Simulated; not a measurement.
# CH₅SSi radical: two torsions, part 2 of 2

A grid of calculations on CH5SSi, SMILES C[SiH]S, spin multiplicity 2, to see where the energy is lowest and how it rises around there.

UKS PBE-D4/def2-TZVP. Earlier steps stand in the parts before.

## 4. Grid point (−108°, 109.5°)

The input, input.yaml:

```yaml
crystal:
  periodic: [false, false, false]
  atoms:
    - { symbol: C, position_ang: [-0.586441, 0.793045, -0.473228] }
    - { symbol: Si, position_ang: [1.013957, -0.124992, -0.062582] }
    - { symbol: S, position_ang: [1.484759, -0.080836, 2.040514] }
    - { symbol: H, position_ang: [-0.355935, 1.71981, -1.018779] }
    - { symbol: H, position_ang: [-1.124285, 1.049808, 0.452123] }
    - { symbol: H, position_ang: [-1.244894, 0.178409, -1.102243] }
    - { symbol: H, position_ang: [2.201169, 0.556913, -0.682139] }
    - { symbol: H, position_ang: [2.520163, 0.782499, 1.904715] }
magnetization:
  spin_polarized: true
  initial_magnetization: 1
basis:
  gaussian: { orbitals: def2-TZVP }
hamiltonian:
  xc: pbe
  dispersion: d4
output:
  forces: true
```

Run with:

```
$ dft run input.yaml --threads 1 --pin off --max-ram 2560MiB --backend cpu --events-out ev --progress --plain --runs-dir out
```

Standard output:

```text
Warning: RAYON_NUM_THREADS=1 ignored (pool sized by the plan → 1); use --threads N
Engine: dft, aarch64-unknown-linux-gnu
Functional definition: PBE
  parameter kappa = 0.804
  parameter beta = 0.06672455060314922
  exchange = pbe_x(kappa = kappa, mu = beta*pi^2/3)
  correlation = pbe_c(beta = beta)
913 factors; their error is unknown
mean field evaluation 1: about -19812.7760 eV, gradient 4.4e1 eV
mean field evaluation 2: about -19796.3917 eV, gradient 6.2e1 eV
mean field evaluation 4: about -19821.6644 eV, gradient 5.2e0 eV
mean field evaluation 8: about -19821.7909 eV, gradient 2.0e-1 eV
mean field evaluation 16: about -19821.7911 eV, gradient 8.0e-5 eV
mean field -19821.79109852 eV, -728.4373871781 hartree, gradient 2.2e-5 eV, S^2 0.752236; 0 other end points of the search recorded, 0 dependent functions left out
the calculation of the forces begins
reference -19821.79113643 eV, -728.4373885713 hartree; 21, 20 occupied and 114, 115 virtual orbitals, 913 factors
Total energy: -19821.95482679 eV, -728.4434040812 hartree
Atom 0 at    -0.586441     0.793045    -0.473228 Å, force    -0.155088    -0.054313    -0.009117 eV/Å
Atom 1 at     1.013957    -0.124992    -0.062582 Å, force     0.239552     0.192317     0.011625 eV/Å
Atom 2 at     1.484759    -0.080836     2.040514 Å, force    -0.058818    -0.009179     0.235764 eV/Å
Atom 3 at    -0.355935     1.719810    -1.018779 Å, force     0.019557     0.007363     0.015778 eV/Å
Atom 4 at    -1.124285     1.049808     0.452123 Å, force     0.030710    -0.036820    -0.060204 eV/Å
Atom 5 at    -1.244894     0.178409    -1.102243 Å, force    -0.041341     0.033742    -0.006486 eV/Å
Atom 6 at     2.201169     0.556913    -0.682139 Å, force    -0.041169    -0.056490    -0.167410 eV/Å
Atom 7 at     2.520163     0.782499     1.904715 Å, force     0.006597    -0.076621    -0.019950 eV/Å
Dipole moment:    -0.085890     0.205978    -0.193511 e Å
```

It took 4.2 s on 1 thread of Arm Neoverse V2, shared host; peak memory 0.17 GiB.

Energy on the map's scale: 13.5 kJ/mol.

## 5. Grid point (72°, 177.0°)

The input, input.yaml:

```yaml
crystal:
  periodic: [false, false, false]
  atoms:
    - { symbol: C, position_ang: [-0.586441, 0.793045, -0.473228] }
    - { symbol: Si, position_ang: [1.013957, -0.124992, -0.062582] }
    - { symbol: S, position_ang: [0.677521, -1.908824, 1.099903] }
    - { symbol: H, position_ang: [-0.355935, 1.71981, -1.018779] }
    - { symbol: H, position_ang: [-1.124285, 1.049808, 0.452123] }
    - { symbol: H, position_ang: [-1.244894, 0.178409, -1.102243] }
    - { symbol: H, position_ang: [1.891365, 0.697173, 0.838816] }
    - { symbol: H, position_ang: [0.135252, -2.609244, 0.07462] }
magnetization:
  spin_polarized: true
  initial_magnetization: 1
basis:
  gaussian: { orbitals: def2-TZVP }
hamiltonian:
  xc: pbe
  dispersion: d4
output:
  forces: true
```

Run with:

```
$ dft run input.yaml --threads 1 --pin off --max-ram 2560MiB --backend cpu --events-out ev --progress --plain --runs-dir out
```

Standard output:

```text
Warning: RAYON_NUM_THREADS=1 ignored (pool sized by the plan → 1); use --threads N
Engine: dft, aarch64-unknown-linux-gnu
Functional definition: PBE
  parameter kappa = 0.804
  parameter beta = 0.06672455060314922
  exchange = pbe_x(kappa = kappa, mu = beta*pi^2/3)
  correlation = pbe_c(beta = beta)
913 factors; their error is unknown
mean field evaluation 1: about -19812.8786 eV, gradient 4.4e1 eV
mean field evaluation 2: about -19795.7223 eV, gradient 6.3e1 eV
mean field evaluation 4: about -19821.7484 eV, gradient 6.0e0 eV
mean field evaluation 8: about -19821.9381 eV, gradient 1.3e-1 eV
mean field evaluation 16: about -19821.9186 eV, gradient 2.7e-4 eV
mean field -19821.91861951 eV, -728.4420734881 hartree, gradient 2.1e-5 eV, S^2 0.752282; 0 other end points of the search recorded, 0 dependent functions left out
the calculation of the forces begins
reference -19821.91865786 eV, -728.4420748975 hartree; 21, 20 occupied and 114, 115 virtual orbitals, 913 factors
Total energy: -19822.08235207 eV, -728.4480905485 hartree
Atom 0 at    -0.586441     0.793045    -0.473228 Å, force     0.031724     0.014435    -0.066423 eV/Å
Atom 1 at     1.013957    -0.124992    -0.062582 Å, force    -0.018264    -0.013147     0.085661 eV/Å
Atom 2 at     0.677521    -1.908824     1.099903 Å, force     0.072671    -0.032216    -0.057730 eV/Å
Atom 3 at    -0.355935     1.719810    -1.018779 Å, force    -0.008713     0.013757     0.000024 eV/Å
Atom 4 at    -1.124285     1.049808     0.452123 Å, force     0.012064    -0.011269     0.006780 eV/Å
Atom 5 at    -1.244894     0.178409    -1.102243 Å, force    -0.000736    -0.003258     0.010002 eV/Å
Atom 6 at     1.891365     0.697173     0.838816 Å, force    -0.029471     0.027276    -0.009957 eV/Å
Atom 7 at     0.135252    -2.609244     0.074620 Å, force    -0.059275     0.004421     0.031644 eV/Å
Dipole moment:    -0.221907     0.122309    -0.226232 e Å
```

It took 5.1 s on 1 thread of Arm Neoverse V2, shared host; peak memory 0.17 GiB.

That is 1.2 kJ/mol from the zero.

## 6. Grid point (72°, 154.5°)

The input, input.yaml:

```yaml
crystal:
  periodic: [false, false, false]
  atoms:
    - { symbol: C, position_ang: [-0.586441, 0.793045, -0.473228] }
    - { symbol: Si, position_ang: [1.013957, -0.124992, -0.062582] }
    - { symbol: S, position_ang: [0.824648, -1.399237, 1.665734] }
    - { symbol: H, position_ang: [-0.355935, 1.71981, -1.018779] }
    - { symbol: H, position_ang: [-1.124285, 1.049808, 0.452123] }
    - { symbol: H, position_ang: [-1.244894, 0.178409, -1.102243] }
    - { symbol: H, position_ang: [2.095237, 0.833768, 0.349645] }
    - { symbol: H, position_ang: [0.052836, -2.320835, 1.040584] }
magnetization:
  spin_polarized: true
  initial_magnetization: 1
basis:
  gaussian: { orbitals: def2-TZVP }
hamiltonian:
  xc: pbe
  dispersion: d4
output:
  forces: true
```

Run with:

```
$ dft run input.yaml --threads 1 --pin off --max-ram 2560MiB --backend cpu --events-out ev --progress --plain --runs-dir out
```

Standard output:

```text
Warning: RAYON_NUM_THREADS=1 ignored (pool sized by the plan → 1); use --threads N
Engine: dft, aarch64-unknown-linux-gnu
Functional definition: PBE
  parameter kappa = 0.804
  parameter beta = 0.06672455060314922
  exchange = pbe_x(kappa = kappa, mu = beta*pi^2/3)
  correlation = pbe_c(beta = beta)
913 factors; their error is unknown
mean field evaluation 1: about -19812.8664 eV, gradient 4.4e1 eV
mean field evaluation 2: about -19795.7808 eV, gradient 6.3e1 eV
mean field evaluation 4: about -19821.7314 eV, gradient 6.0e0 eV
mean field evaluation 8: about -19821.9227 eV, gradient 1.2e-1 eV
mean field evaluation 16: about -19821.9032 eV, gradient 2.6e-4 eV
mean field -19821.90321032 eV, -728.4415072106 hartree, gradient 2.1e-5 eV, S^2 0.752298; 0 other end points of the search recorded, 0 dependent functions left out
the calculation of the forces begins
reference -19821.90324923 eV, -728.4415086405 hartree; 21, 20 occupied and 114, 115 virtual orbitals, 913 factors
Total energy: -19822.06690683 eV, -728.4475229465 hartree
Atom 0 at    -0.586441     0.793045    -0.473228 Å, force    -0.029230    -0.000551    -0.074097 eV/Å
Atom 1 at     1.013957    -0.124992    -0.062582 Å, force     0.045570     0.049127     0.104109 eV/Å
Atom 2 at     0.824648    -1.399237     1.665734 Å, force     0.064585    -0.077673    -0.068620 eV/Å
Atom 3 at    -0.355935     1.719810    -1.018779 Å, force     0.008649    -0.011384    -0.024500 eV/Å
Atom 4 at    -1.124285     1.049808     0.452123 Å, force     0.030379    -0.003457    -0.008056 eV/Å
Atom 5 at    -1.244894     0.178409    -1.102243 Å, force    -0.037092     0.011880     0.022245 eV/Å
Atom 6 at     2.095237     0.833768     0.349645 Å, force    -0.031146     0.016662     0.007134 eV/Å
Atom 7 at     0.052836    -2.320835     1.040584 Å, force    -0.051715     0.015396     0.041785 eV/Å
Dipole moment:    -0.258478     0.067073    -0.214370 e Å
```

It took 5.2 s on 1 thread of Arm Neoverse V2, shared host; peak memory 0.17 GiB.

On the map this point reads 2.7 kJ/mol.

## 7. Energy over the grid

90 points were computed. Energies in kJ/mol, from the relaxed molecule at the same level:

```tsv
dihedral H4–C1–Si2–S3 (°) ↓, dihedral C1–Si2–S3–H8 (°) →	−180	−144	−108	−72	−36	0	36	72	108	144
267.0	7.5	7.7	12.1	17.1	17.0	11.5	4.4	3.8	11.3	12.3
244.5	9.3	9.5	14.1	19.3	19.1	13.9	6.7	6.1	13.6	14.4
222.0	8.8	8.6	13.0	18.5	18.5	13.3	6.2	5.5	13.2	14.1
199.5	6.6	6.1	10.3	15.7	15.9	10.4	3.3	2.7	10.7	12.0
177.0	5.5	5.0	9.1	14.3	14.5	8.9	1.7	1.2	9.0	10.5
154.5	6.7	6.7	10.9	15.9	16.0	10.5	3.3	2.7	10.2	11.5
132.0	8.9	9.0	13.4	18.5	18.5	13.3	6.1	5.3	12.7	13.8
109.5	9.3	9.1	13.5	18.8	18.9	13.9	6.7	5.8	13.4	14.5
87.0	7.6	7.0	11.1	16.4	16.6	11.5	4.4	3.6	11.4	12.8
```

The dipole moment (D) at each point:

| dihedral H4–C1–Si2–S3 (°) ↓, dihedral C1–Si2–S3–H8 (°) → | −180 | −144 | −108 | −72 | −36 | 0 | 36 | 72 | 108 | 144 |
| --- | --- | --- | --- | --- | --- | --- | --- | --- | --- | --- |
| 267.0 | 0.91 | 1.02 | 1.39 | 1.79 | 1.94 | 1.93 | 1.79 | 1.65 | 1.51 | 1.20 |
| 244.5 | 0.93 | 1.03 | 1.41 | 1.81 | 1.97 | 1.95 | 1.81 | 1.67 | 1.53 | 1.22 |
| 222.0 | 0.94 | 1.04 | 1.42 | 1.82 | 1.98 | 1.95 | 1.81 | 1.66 | 1.53 | 1.23 |
| 199.5 | 0.94 | 1.04 | 1.41 | 1.80 | 1.97 | 1.94 | 1.79 | 1.64 | 1.51 | 1.22 |
| 177.0 | 0.93 | 1.03 | 1.40 | 1.79 | 1.95 | 1.93 | 1.78 | 1.63 | 1.49 | 1.20 |
| 154.5 | 0.92 | 1.02 | 1.40 | 1.79 | 1.95 | 1.93 | 1.79 | 1.64 | 1.50 | 1.20 |
| 132.0 | 0.93 | 1.03 | 1.41 | 1.81 | 1.97 | 1.95 | 1.81 | 1.67 | 1.52 | 1.21 |
| 109.5 | 0.94 | 1.04 | 1.42 | 1.82 | 1.98 | 1.96 | 1.81 | 1.67 | 1.53 | 1.22 |
| 87.0 | 0.94 | 1.04 | 1.41 | 1.81 | 1.98 | 1.95 | 1.79 | 1.65 | 1.51 | 1.22 |

The largest force on an atom (eV/Å) at each point:

| dihedral H4–C1–Si2–S3 (°) ↓, dihedral C1–Si2–S3–H8 (°) → | −180 | −144 | −108 | −72 | −36 | 0 | 36 | 72 | 108 | 144 |
| --- | --- | --- | --- | --- | --- | --- | --- | --- | --- | --- |
| 267.0 | 0.41 | 0.41 | 0.38 | 0.57 | 0.49 | 0.29 | 0.14 | 0.20 | 0.37 | 0.38 |
| 244.5 | 0.41 | 0.40 | 0.38 | 0.58 | 0.49 | 0.28 | 0.14 | 0.21 | 0.38 | 0.37 |
| 222.0 | 0.39 | 0.34 | 0.32 | 0.54 | 0.45 | 0.24 | 0.13 | 0.18 | 0.34 | 0.36 |
| 199.5 | 0.40 | 0.32 | 0.25 | 0.49 | 0.41 | 0.25 | 0.13 | 0.12 | 0.27 | 0.36 |
| 177.0 | 0.41 | 0.33 | 0.26 | 0.48 | 0.40 | 0.24 | 0.12 | 0.10 | 0.26 | 0.37 |
| 154.5 | 0.41 | 0.38 | 0.31 | 0.50 | 0.43 | 0.23 | 0.12 | 0.12 | 0.29 | 0.38 |
| 132.0 | 0.42 | 0.41 | 0.34 | 0.52 | 0.45 | 0.26 | 0.14 | 0.17 | 0.33 | 0.38 |
| 109.5 | 0.40 | 0.38 | 0.31 | 0.51 | 0.43 | 0.23 | 0.13 | 0.16 | 0.31 | 0.37 |
| 87.0 | 0.41 | 0.34 | 0.26 | 0.47 | 0.39 | 0.24 | 0.14 | 0.10 | 0.26 | 0.36 |


## 8. What came out

The summary covers parts 1 to 2.

| quantity | value |
| --- | --- |
| lowest point | (72°, 177.0°), 1.2 kJ/mol |
| highest computed point | (−72°, 244.5°), 18.1 kJ/mol above the lowest |
| dipole moment (D) | 0.91 at (−180°, 267.0°) to 1.98 at (−36°, 109.5°); 1.63 at the lowest point |
| largest force on an atom (eV/Å) | 0.10 at (72°, 177.0°) to 0.58 at (−72°, 244.5°); 0.10 at the lowest point |
| time for the whole task | 8.3 min on 1 thread, shared host |

In words: The lowest computed point is at (72°, 177.0°), 1.2 kJ/mol from the relaxed molecule at the same level. A higher local minimum lies near (−144°, 177.0°) (3.9 kJ/mol above the lowest at that grid point). The highest computed point, (−72°, 244.5°), lies 18.1 kJ/mol above the lowest. On the interpolated surface the easiest way out of the lowest well to the well at (−144°, 177.0°) passes a barrier of about 11 kJ/mol. Round the minimum the two coordinates are nearly uncoupled.
